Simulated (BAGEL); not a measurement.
**FCI/STO-3G (density fitting with qzvpp-jkfit) run of F2 (fluorine)**

What is the vertical ionisation energy of F2 (fluorine) at FCI/STO-3G (density fitting with qzvpp-jkfit)? 

The calculation is run with BAGEL 1.2.2.

9 further runs of the same task are left out: 9 set aside as unsound or not needed.

### 1 The system as given

F2: 2 atoms, total charge 0, spin state singlet. As SMILES, `FF`. The coordinates come from a PBE0-D4/def2-TZVP relaxation.

Bond lengths: F1–F2 1.376 Å.

### 2 A single-point energy at FCI/STO-3G (density fitting with qzvpp-jkfit)

File job.json:

```json
{ "bagel" : [

{
  "title" : "molecule",
  "basis" : "sto-3g",
  "df_basis" : "qzvpp-jkfit",
  "angstrom" : "true",
  "geometry" : [
    { "atom" : "F", "xyz" : [   -0.583900,    0.212400,   -0.295000 ] },
    { "atom" : "F", "xyz" : [    0.583900,   -0.212400,    0.295000 ] }
  ]
},
{
  "title" : "hf",
  "charge" : 0
},
{
  "title" : "fci",
  "nstate" : 1,
  "charge" : 0,
  "ncore" : 2
}

]}
```

On the command line:

```bash
$ BAGEL_NUM_THREADS=1 BAGEL job.json > job.out
```

Standard output:

```text
* using 1 threads per process

  ===============================================================
  ===============================================================

  *** Geometry ***

  { "atom" : "F", "xyz" : [     -1.103411,      0.401378,     -0.557469 ] },
  { "atom" : "F", "xyz" : [      1.103411,     -0.401378,      0.557469 ] },

  Number of auxiliary basis functions:      154

  Since a DF basis is specified, we compute 2- and 3-index integrals:
    o Being stored without compression. Storage requirement is 0.000 GB

  Number of basis functions:       10
  Number of electrons      :       18

    * METHOD: MOLECULE                             0.02

  *** RHF ***

  === Nuclear Repulsion ===
    31.1594507482

      * DIIS with orbital gradients will be used.

  === RHF iteration (sto-3g) ===
      0       -195.97078216          0.01500213           0.00
      1       -195.97557514          0.00267405           0.00
      2       -195.97579879          0.00022387           0.00
      3       -195.97580028          0.00000014           0.00
      4       -195.97580028          0.00000000           0.00
    * SCF iteration converged.

    * Permanent dipole moment:
           (    0.000000,    -0.000000,     0.000000) a.u.

    * METHOD: HF                                   0.01

  ---------------------------
        FCI calculation
  ---------------------------

  Performs exactly the same way as Knowles & Handy 1984 CPL

  o alpha-beta strings
      length:            16
  o size of the space
      determinant space:  64
      spin-adapted space: 36

  o single displacement lists (alpha)
      length:           112
  o single displacement lists (beta)
      length:           112

     guess   0:   closed 1111111.             open ........

  === FCI iteration ===

      0  0      -195.97580028     4.01e-02      0.00
      1  0      -196.04598834     1.03e-02      0.00
      2  0      -196.05006118     1.18e-03      0.00
      3  0      -196.05012083     2.91e-04      0.00
      4  0      -196.05012347     2.70e-05      0.00
      5  0      -196.05012352     7.43e-06      0.00
      6  0      -196.05012352     2.68e-07      0.00
      7  0 *    -196.05012352     9.63e-15      0.00

     * ci vector, state   0, <S^2> = 0.0000
       2222222.     0.9707296176
       2222.222    -0.2277156211

    * METHOD: FCI                                  0.00

  ===============================================================
```

Wall time 0.16 s (1 thread of Arm Neoverse V2, shared host).

### 3 The doublet cation

File input.json:

```json
{ "bagel" : [

{
  "title" : "molecule",
  "basis" : "sto-3g",
  "df_basis" : "qzvpp-jkfit",
  "angstrom" : "true",
  "geometry" : [
    { "atom" : "F", "xyz" : [      -0.583900,       0.212400,      -0.295000 ] },
    { "atom" : "F", "xyz" : [       0.583900,      -0.212400,       0.295000 ] }
  ]
},

{ "title" : "hf", "charge" : 2 },

{ "title" : "fci", "nstate" : 1, "charge" : 1, "ncore" : 2, "nspin" : 1 }

]}
```

On the command line:

```bash
$ BAGEL_NUM_THREADS=1 BAGEL input.json > input.out
```

Standard output:

```text
* using 1 threads per process

  ===============================================================
  ===============================================================

  *** Geometry ***

  { "atom" : "F", "xyz" : [     -1.103411,      0.401378,     -0.557469 ] },
  { "atom" : "F", "xyz" : [      1.103411,     -0.401378,      0.557469 ] },

  Number of auxiliary basis functions:      154

  Since a DF basis is specified, we compute 2- and 3-index integrals:
    o Being stored without compression. Storage requirement is 0.000 GB

  Number of basis functions:       10
  Number of electrons      :       18

    * METHOD: MOLECULE                             0.02

  *** RHF ***

  === Nuclear Repulsion ===
    31.1594507482

      * DIIS with orbital gradients will be used.

  === RHF iteration (sto-3g) ===
      0       -194.34242351          0.02660871           0.00
      1       -194.36269107          0.00560020           0.00
      2       -194.36377024          0.00027832           0.00
      3       -194.36377259          0.00000079           0.00
      4       -194.36377259          0.00000000           0.00
    * SCF iteration converged.

    * Permanent dipole moment:
           (    0.000000,    -0.000000,     0.000000) a.u.

    * METHOD: HF                                   0.01

  ---------------------------
        FCI calculation
  ---------------------------

  Performs exactly the same way as Knowles & Handy 1984 CPL

  o alpha-beta strings
      length:            36
  o size of the space
      determinant space:  224
      spin-adapted space: 168

  o single displacement lists (alpha)
      length:           112
  o single displacement lists (beta)
      length:           504

     guess   0:   closed 1111.11.             open ....1...

  === FCI iteration ===

      0  0      -195.51135882     3.18e-02      0.00
      1  0      -195.65553301     8.40e-03      0.00
      2  0      -195.66270771     1.88e-03      0.00
      3  0      -195.66329389     7.42e-04      0.00
      4  0      -195.66337809     2.40e-04      0.00
      5  0      -195.66338446     3.54e-05      0.00
      6  0      -195.66338469     9.57e-06      0.00
      7  0      -195.66338470     2.36e-06      0.00
      8  0      -195.66338470     6.41e-07      0.00
      9  0      -195.66338470     6.23e-08      0.00
     10  0      -195.66338470     5.06e-09      0.00
     11  0      -195.66338470     8.25e-10      0.00
     12  0      -195.66338470     2.74e-10      0.00
     13  0 *    -195.66338470     3.35e-11      0.00

     * ci vector, state   0, <S^2> = 0.7500
       2222a22.    -0.9473655521
       22ab222a     0.2060939956
       22aa222b     0.1579869095
       222.a222    -0.1533455191

    * METHOD: FCI                                  0.00

  ===============================================================
```

Wall time 0.16 s (1 thread of Arm Neoverse V2, shared host).

### 4 Results

Level: FCI/STO-3G (density fitting with qzvpp-jkfit), 2 core orbitals frozen.

| quantity | value |
| --- | --- |
| singlet F2: total energy | -196.05012 Eh |
| doublet cation: total energy | -195.66338 Eh |
| vertical ionisation energy (to the doublet cation) | 10.524 eV |

**Reading.** The vertical ionisation energy comes to 10.52 eV (243 kcal/mol). In a minimal basis such a difference can be off by several eV, whatever the method.
